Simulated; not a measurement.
Job for the program: U-wB97X-V/def2-TZVPP on C6H6 (SMILES c1ccccc1), 2S+1 = 3, a spin state set in the input, which need not be the lowest, at the other state's geometry.

Input:
```yaml
crystal:
  periodic: [false, false, false]
  atoms:
    - {symbol: C, position_ang: [1.27337948, 0.55748123, -0.03400971]}
    - {symbol: C, position_ang: [1.11779428, -0.82367931, -0.07433461]}
    - {symbol: C, position_ang: [-0.15558520, -1.38116054, -0.04032490]}
    - {symbol: C, position_ang: [-1.27337948, -0.55748123, 0.03400971]}
    - {symbol: C, position_ang: [-1.11779428, 0.82367931, 0.07433461]}
    - {symbol: C, position_ang: [0.15558520, 1.38116054, 0.04032490]}
    - {symbol: H, position_ang: [2.26477436, 0.99151056, -0.06048811]}
    - {symbol: H, position_ang: [1.98805765, -1.46495825, -0.13220813]}
    - {symbol: H, position_ang: [-0.27671671, -2.45646881, -0.07172002]}
    - {symbol: H, position_ang: [-2.26477436, -0.99151056, 0.06048811]}
    - {symbol: H, position_ang: [-1.98805765, 1.46495825, 0.13220813]}
    - {symbol: H, position_ang: [0.27671671, 2.45646881, 0.07172002]}
basis:
  gaussian:
    orbitals: def2-TZVPP
hamiltonian:
  xc: {name: wB97X-V}
magnetization: {spin_polarized: true, initial_magnetization: 2}
```

The log:

```
WARN dft: RAYON_NUM_THREADS=6 ignored (pool sized by the plan → 6); use --threads N
Functional definition: wB97X-V
integrals: 0.26 GiB planned
1434 factors; their error is unknown
integrals: 0.30 GiB planned
359 factors; integrals over basis functions are off by at most 8.3e-6 eV
mean field: 3.11 GiB planned
mean field evaluation 1: about -6310.9177 eV, gradient 3.1e1 eV
mean field evaluation 2: about -6313.5365 eV, gradient 2.1e1 eV
mean field evaluation 4: about -6315.5589 eV, gradient 5.5e-1 eV
mean field evaluation 8: about -6315.5521 eV, gradient 5.2e-1 eV
mean field evaluation 16: about -6315.5528 eV, gradient 3.4e-4 eV
mean field evaluation 32: about -6315.6341 eV, gradient 9.2e-6 eV
mean field -6315.63405146 eV, -232.0952705005 hartree, gradient 8.1e-6 eV, S^2 2.070614; 6 other end points of the search recorded, 0 dependent functions left out
reference -6315.63404979 eV, -232.0952704392 hartree; 22, 20 occupied and 248, 250 virtual orbitals, 1434 factors
Total energy: -6315.63404979 eV, -232.0952704392 hartree
```

The run converged.

Cost: about 2.9 core-minutes (a rough figure).
